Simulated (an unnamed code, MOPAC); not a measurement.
Dimer: H2O (SMILES O) (first 3 atoms) with CH4O (SMILES CO); geometry from B3LYP-D3(BJ)/def2-TZVP, rigid monomers moved along the line of their centres of mass till H3···O5 is 1.71 Å.
(charge 0, multiplicity 1):
```xyz
9

O     -0.1137     0.0485    -0.3098
H      0.6602    -0.1621    -0.8404
H      0.0978    -0.2565     0.5888
C      0.2014     0.7545     2.8605
O      0.3343    -0.5348     2.2576
H     -0.7862     1.1857     2.6772
H      0.9499     1.3931     2.3966
H      0.3892     0.7108     3.9367
H     -0.3317    -1.1243     2.6262
```

Counterpoise-corrected where a basis set is named; no monomer relaxation.

Cores are frozen in the correlated methods. CBS: X⁻³ extrapolation of the correlation energy, Hartree–Fock from the larger set. The state that AM1, PM3, PM7 reach isn't checked; PM7 holds dispersion and hydrogen-bond terms.

Programs: the unnamed code with Gaussian orbitals; MOPAC for AM1, PM3, PM7 (differences of heats of formation).

The comparison value is -4.75 kcal/mol (MP2/CBS(aug-cc-pVDZ, aug-cc-pVTZ) + ΔCCSD(T)/aug-cc-pVDZ). It is a level with limits of its own, not the exact answer.

### Question
Order these levels by how close they come to the comparison value for the interaction energy, closest first: AM1, r2SCAN/def2-TZVPPD, PM3, PBE/def2-TZVPPD, PM7. Give each level's value less the comparison value.

### Answer
PBE/def2-TZVPPD (0.18 kcal/mol), r2SCAN/def2-TZVPPD (-0.44 kcal/mol), PM7 (-1.84 kcal/mol), PM3 (2.63 kcal/mol), AM1 (6.46 kcal/mol)
